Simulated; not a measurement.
The input, for the program:

```yaml
crystal:
  periodic: [false, false, false]
  atoms:
    - {symbol: Si, position_ang: [0.000000, 0.000000, 2.310310]}
    - {symbol: Mg, position_ang: [0.000000, 0.000000, -0.300285]}
    - {symbol: H, position_ang: [0.000000, 0.000000, -2.010025]}
basis:
  gaussian: {orbitals: 6-31G}
total_charge: 1
magnetization: {spin_polarized: true, initial_magnetization: 0}
correlation: {method: bccd_t, electrons: all}
scf: {omitted_lower_state_checks: [cluster_reference]}
```

```sh
$ dft run in.yaml --threads 1 --pin off --events-out ev --progress --plain --max-ram 2393MiB
```

Output:

```
these checks for a lower state are left out or cut short: cluster_reference
304 factors; integrals over basis functions are off by at most 9.9e-5 eV
mean field evaluation 1: about -13297.9493 eV, gradient 6.7e0 eV
mean field evaluation 2: about -13297.9851 eV, gradient 6.8e0 eV
mean field evaluation 4: about -13298.8455 eV, gradient 4.2e-1 eV
mean field evaluation 8: about -13298.8495 eV, gradient 2.6e-4 eV
mean field evaluation 16: about -13299.1447 eV, gradient 5.7e-2 eV
mean field evaluation 32: about -13293.8993 eV, gradient 1.2e1 eV
mean field evaluation 64: about -13298.8515 eV, gradient 3.2e-4 eV
mean field evaluation 96: about -13298.8515 eV, gradient 4.8e-6 eV
mean field evaluation 128: about -13299.1276 eV, gradient 5.4e-1 eV
mean field evaluation 160: about -13298.8515 eV, gradient 2.2e-5 eV
mean field -13299.14464099 eV, -488.7345510724 hartree, gradient 5.3e-6 eV, S^2 0.726095; 18 other end points of the search recorded, 0 dependent functions left out
reference -13299.14464099 eV, -488.7345510724 hartree; 13, 13 occupied and 15, 15 virtual orbitals, 304 factors
second order -1.13753330 eV of doubles, -0.00000000 eV of singles
...
cycle  12  -1.71880534 eV  change   -2.3e-4 eV  update   4.6e-4
cycle  13  -1.71929969 eV  change   -4.9e-4 eV  update   4.3e-4
cycle  14  -1.72029736 eV  change   -1.0e-3 eV  update   3.9e-4
cycle  15  -1.72093810 eV  change   -6.4e-4 eV  update   2.7e-4
cycle  16  -1.72118205 eV  change   -2.4e-4 eV  update   1.6e-4
cycle  17  -1.72150680 eV  change   -3.2e-4 eV  update   9.7e-5
cycle  18  -1.72153085 eV  change   -2.4e-5 eV  update   4.5e-5
cycle  19  -1.72156380 eV  change   -3.3e-5 eV  update   2.6e-5
cycle  20  -1.72153670 eV  change    2.7e-5 eV  update   1.6e-5
cycle  21  -1.72153775 eV  change   -1.0e-6 eV  update   9.4e-6
perturbative correction -0.03035956 eV, -0.0011156934 hartree
WARN: the results are in doubt because among natural orbitals full CI differs from the method by +0.094 eV
Total energy: -13300.89653830 eV, -488.7989321111 hartree
In doubt: among natural orbitals full CI differs from the method by +0.094 eV
Checks for a lower state left out: cluster_reference
```

Ran on 1 thread of Arm Neoverse V2, shared host: 2.1 s wall, 0.15 GiB peak host memory.
